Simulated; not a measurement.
Debugging a test of scalar relativity of FS (charge +1) (the DFT code, driven from Python).

The script, `run_x2c.py`:
```python
# -*- coding: utf-8 -*-
"""FS(+) with and without the spin-free two-component Hamiltonian."""

import warnings

import dft
import numpy as np

warnings.simplefilter("ignore", dft.DeckWarning)

geometry = (
    dft.Crystal.molecule()
    .atom("S", (0.0, 0.0, 0.0))
    .atom("F", (0.0, 0.0, 1.7))
)

job = (
    geometry.calculation()
    .functional("pbe")
    .charge(1)
    .spin("collinear", total=2)
    .occupations("fermi_dirac", width=0.1)
    .forces()
)
# a set contracted for a scalar-relativistic Hamiltonian goes with the relativistic run
sets = {"none": "cc-pVTZ", "scalar": "cc-pVTZ-DK"}
found = {kind: job.basis(gaussian=basis).pseudopotentials(relativity=kind).run(threads=1).report for kind, basis in sets.items()}
for kind, each in found.items():
    dipole = 4.803205 * np.linalg.norm(each["charge_distribution"]["dipole_moment_e_ang"])
    print(f"{kind:7s} E = {each['free_energy_ev']:.4f} eV  dipole {dipole:.3f} D  largest force component {np.abs(each['forces_ev_ang']).max():.4f} eV/A")
print(f"relativity lowers the total energy by {found['none']['free_energy_ev'] - found['scalar']['free_energy_ev']:.3f} eV")
```

```console
$ python run_x2c.py
Traceback (most recent call last):
  File "run_x2c.py", line 27, in <module>
    found = {kind: job.basis(gaussian=basis).pseudopotentials(relativity=kind).run(threads=1).report for kind, basis in sets.items()}
                   ~~~~~~~~~~~~~~~~~~~~~~~~~~~~~~~~~~~~~~~~~~~~~~~~~~~~~~~~~~~~~~~^^^^^^^^^^^
  ...
dft.RefusalError: invalid value for `basis.gaussian`: such a run doesn't read scf.occupations; remove what it names
$ echo $?
1
```
(Library frames cut from the traceback.)

Find the fault and give the corrected script.

The fault: in this program a Gaussian-basis run takes no smearing. The change:

```diff
--- before
+++ after
@@ -21,3 +21,2 @@
     .spin("collinear", total=2)
-    .occupations("fermi_dirac", width=0.1)
     .forces()
```

After the fix:

```console
$ python run_x2c.py
none    E = -13534.2051 eV  dipole 2.673 D  largest force component 4.1993 eV/A
scalar  E = -13566.3586 eV  dipole 2.681 D  largest force component 4.1800 eV/A
relativity lowers the total energy by 32.153 eV
```

Total energies depend on the basis set; only differences at equal settings carry meaning. The geometry is a force-field or estimated start, not a minimum of this method. The basis set changes with the Hamiltonian (a set recontracted for scalar relativity), and most of the change in the total lies in the cores. The species is open-shell (spin multiplicity 3). An ion's dipole depends on the origin; the program takes it about the centre of nuclear charge. The spin state was assumed, and another may lie lower. Run time: 2.6 s on 1 thread of Arm Neoverse V1 (shared host), peak memory 0.17 GiB.
